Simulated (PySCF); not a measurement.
Relatives of pyrrolidine: proton affinities (298 K, kJ/mol) at the best site tried

Level of theory: ωB97X-D3(BJ)/def2-TZVP single points in PySCF, grid level 2; every species was optimised with PBE0-D3(BJ)/def2-SVP. Enthalpies at 298.15 K use unscaled PBE0-D3(BJ)/def2-SVP harmonic frequencies.

Starting point: pyrrolidine, `C1CCNC1` (C4H9N), 959 (`C1CC[NH2+]C1`).

```
                            molecule  value  change  site or products
    tetrahydrofuran, C1CCOC1 (C4H8O)    837    -122       C1CC[OH+]C1
tetrahydrothiophene, C1CCSC1 (C4H8S)    865     -95       C1CC[SH+]C1
           azetidine, C1CNC1 (C3H7N)    952      -7       C1C[NH2+]C1
```

Gas phase, one low conformer a species, no spin-orbit coupling; the best conformer of a species may have been missed, which can turn small differences round.

Question: How does the value change on going from the starting point to piperidine, `C1CCNCC1` (C5H11N)?

Answer: It rises by 8 to 967 (`C1CC[NH2+]CC1`).

Differences come from unrounded values, so a last digit can differ from that of the printed terms.

Run times: 5 timed runs behind this (inputs of 11 to 17 atoms) took 4.8 to 20 min of wall time each (median 15 min), on one thread of Arm Neoverse N1 or Arm Neoverse V1. The hosts were shared with other jobs.
